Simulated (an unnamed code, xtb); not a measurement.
PBE-D3(BJ) against CCSD(T) for SiH4, multiplicity 1. Each level is taken at its own relaxed geometries (xtb for GFN-FF, GFN2-xTB; the unnamed code for the rest; where no basis is named, def2-TZVP; correlated levels with the program's default frozen cores; DFT functionals carry a dispersion term only where D3 is named; B3LYP without a tag has the VWN-RPA local term).

The structure compared is the lowest at CCSD(T) among those that both levels reach and that pass the checks made (modes over 15 cm⁻¹, clear bonding, no singlet with degenerate open orbitals and, where defined, T1 under 0.022 for singlets or 0.03 for open shells and <S²> within 0.1 of the pure value). Its geometry at PBE-D3(BJ):

```xyz
5

Si     0.0000     0.0000     0.0000
H      1.2193     0.0000    -0.8621
H      0.0000     1.2194     0.8621
H     -1.2193     0.0000    -0.8621
H      0.0000    -1.2194     0.8621
```
Charge 0, spin multiplicity 1.

| quantity | GFN-FF | GFN2-xTB | B3LYP/6-31G* | HF/STO-3G | HF | PBE-D3(BJ) | MP2 | CCSD(T) |
|---|---|---|---|---|---|---|---|---|
| mean Si–H bond (Å) | 1.469 | 1.461 | 1.486 | 1.421 | 1.475 | 1.493 | 1.477 | … |
| highest mode (cm⁻¹) | - | 2294 | 2267 | 2928 | 2336 | 2189 | 2310 | … |
| harmonic zero-point energy (kcal/mol) | - | 18.81 | 19.66 | 25.29 | 20.62 | 18.92 | 20.13 | … |

### Question
Estimate the withheld CCSD(T) values from the levels shown.

### Answer

- mean Si–H bond (Å), CCSD(T): 1.481
- highest mode (cm⁻¹), CCSD(T): 2272
- harmonic zero-point energy (kcal/mol), CCSD(T): 19.77

PBE-D3(BJ) − CCSD(T): mean Si–H bond (Å) +0.013; highest mode (cm⁻¹) -83; harmonic zero-point energy (kcal/mol) -0.85.

A dash: that level gave no like point that passes the checks, or, for GFN-FF, its modes and saddle points are not compared.

The ab initio and DFT runs are restricted. Only some starts were tried; other isomers or loose complexes may lie lower. Modes are matched by rank, not by symmetry. 

CCSD(T) is a level with limits of its own, so these are differences from it and not errors. Differences are taken before rounding.
GFN-FF builds its bonding topology from the geometry at which each relaxation starts.
Bonds are judged by distance (1.2 times the sum of covalent radii, 1.32 for bridging hydrogen, 1.5 where pieces are held stiffly; atoms across a flat four-ring of two O, N, S or halogen bridges, and doubly bridged s-block atoms, are not joined).
